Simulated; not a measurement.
# Energy profile

The step: C₂H₄ClF (CC(F)Cl) → C₂H₃Cl (C=CCl) + HF; bonds formed: F1–H8; bonds broken: F1–C2, C5–H8 (atoms numbered as in the saddle structure below).

```csv
atom,x (Å),y (Å),z (Å)
F1,-1.3808,-0.9864,0.4772
C2,-0.2215,0.1284,-0.6200
H3,-0.2734,-0.6151,-1.4036
Cl4,-1.1748,1.4947,-0.9118
C5,0.7514,0.1071,0.3858
H6,1.5809,-0.5757,0.2386
H7,0.9473,1.0239,0.9270
H8,-0.2292,-0.5769,0.9067
```

Electronic energies by CCSD(T) at an estimated basis limit (MP2 extrapolated from triple and quadruple zeta, plus CCSD(T) − MP2 in triple zeta), on PBE0-D4/def2-TZVP structures; C2H4ClF, closed shell; no counterpoise correction. Basis: def2-TZVPP and def2-QZVPP; cores frozen in the correlated methods. Extrapolation: Hartree–Fock as exp(−7.88 √X), correlation as X^−2.97.

Task: Give the profile in eV, counted from the start structure. (To be estimated.)

Result: The calculation gives:
```json
{"point": "start structure", "eV": "0.000"}
{"point": "saddle", "eV": "2.898"}
{"point": "end structure", "eV": "0.617"}
{"point": "separated: HF (F1, H8; singlet) + C2H3Cl (linked as [CH2][CH][Cl]; C2, H3, Cl4, C5, H6, H7; singlet)", "eV": "0.754"}
```

The T1 diagnostic stays at or below 0.020.

For scale, one of the runs: CCSD(T)/def2-TZVPP, 191 basis functions, launched by `dft run in.yaml --threads 2 --pin off --events-out ev --progress --plain --max-ram 4352MiB`. Time: 80 s of wall clock on 2 CPU threads of an Arm Neoverse V1; the host was shared. Peak host memory: 2.2 GiB.
